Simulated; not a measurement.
Start from `CCC=S` and change one atom or group to get `CCC(O)=S`.

PBE0-D4/def2-TZVP geometries, multiplicity 1. Each molecule was computed in one conformer, which needn't be the lowest.

```
                                      property  `CCC=S`
size of the dipole moment (PBE/def2-TZVPP) / D     2.52
          HOMO–LUMO gap (PBE0/def2-TZVPP) / eV     4.33
            LUMO energy (PBE0/def2-TZVPP) / eV    -2.08
           HOMO energy (B3LYP/def2-TZVPP) / eV    -6.18
           HOMO–LUMO gap (PBE/def2-TZVPP) / eV     2.15
           LUMO energy (B3LYP/def2-TZVPP) / eV    -2.28
```

Question: Give the same properties after the change, and the shifts. (An estimate is asked.)

Answer: The calculation gave: 
```
                                      property  `CCC(O)=S`  shift
size of the dipole moment (PBE/def2-TZVPP) / D        4.28   1.76
          HOMO–LUMO gap (PBE0/def2-TZVPP) / eV        5.06   0.73
            LUMO energy (PBE0/def2-TZVPP) / eV       -1.34   0.74
           HOMO energy (B3LYP/def2-TZVPP) / eV       -6.16   0.02
           HOMO–LUMO gap (PBE/def2-TZVPP) / eV        2.92   0.77
           LUMO energy (B3LYP/def2-TZVPP) / eV       -1.55   0.73
```

Dipoles are sizes alone; their direction can turn.

B3LYP here is the variant with VWN-RPA as its local correlation; programs differ in this.

Positive LUMOs are unbound, so they and the gaps depend on the basis.

Wall-clock times of runs on species here (10 to 11 atoms): PBE0-D4/def2-TZVPP single point (2 runs), 3.1 to 8.5 s each on 2 to 4 threads; PBE0-D4/def2-TZVP relaxation (2 runs), 31 s to 2.6 min each on 2 to 4 threads; PBE0-D4/def2-TZVP vibrational analysis, 2.3 min on 2 threads. They ran on AMD EPYC 7571 or AMD EPYC 7B13. The hosts were shared, and the program was a development build.
